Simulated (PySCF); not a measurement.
**Charge-transfer reorganisation: `c1cc[o+]cc1`, [C₅H₅O]+, charge +1**

Molfile (atoms numbered from 1):
```
C5H5O
     RDKit          3D

 11 11  0  0  0  0  0  0  0  0999 V2000
   -0.3154    1.1629   -0.2894 C   0  0  0  0  0  0  0  0  0  0  0  0
   -1.2294    0.1067   -0.2259 C   0  0  0  0  0  0  0  0  0  0  0  0
   -0.7352   -1.1720   -0.1412 C   0  0  0  0  0  0  0  0  0  0  0  0
    0.5687   -1.4040   -0.1206 O   0  0  0  0  0  0  0  0  0  0  0  0
    1.4541   -0.4207   -0.1780 C   0  0  0  0  0  0  0  0  0  0  0  0
    1.0558    0.8909   -0.2642 C   0  0  0  0  0  0  0  0  0  0  0  0
   -0.6685    2.1885   -0.3580 H   0  0  0  0  0  0  0  0  0  0  0  0
   -2.3022    0.2673   -0.2419 H   0  0  0  0  0  0  0  0  0  0  0  0
   -1.3168   -2.0855   -0.0852 H   0  0  0  0  0  0  0  0  0  0  0  0
    2.4754   -0.7839   -0.1493 H   0  0  0  0  0  0  0  0  0  0  0  0
    1.8028    1.6763   -0.3110 H   0  0  0  0  0  0  0  0  0  0  0  0
  1  2  2  0
  2  3  1  0
  3  4  2  0
  4  5  1  0
  5  6  2  0
  6  1  1  0
  1  7  1  0
  2  8  1  0
  3  9  1  0
  5 10  1  0
  6 11  1  0
M  CHG  1   4   1
M  END
```

Method: UKS PBE0/6-31+G* four-point reorganisation energy, gas phase in PySCF 2.14.0. Geometry: PBE0/6-31+G*.

Task: What is the inner reorganisation energy for electron transfer, with the electron affinity?

Result: λ = 0.153 (surface of the reduced species) + 0.153 (surface of the starting species) = 0.306 eV. The electron affinity is 5.98 eV vertical and 6.13 eV adiabatic without zero-point energy; at the relaxed geometry of the reduced species the two energies differ by 6.28 eV. Largest bond changes: O4–C5 1.324 → 1.372 Å, C3–O4 1.325 → 1.372 Å, C1–C2 1.398 → 1.417 Å, C6–C1 1.398 → 1.417 Å, C2–C3 1.373 → 1.359 Å. ⟨S²⟩ of the relaxed reduced species 0.786.

The PySCF run behind this (11 atoms in its input) took 2.2 s (wall time) on one thread of Arm Neoverse V1, with a peak memory of 0.53 GiB. The host was shared, so the time is rough.
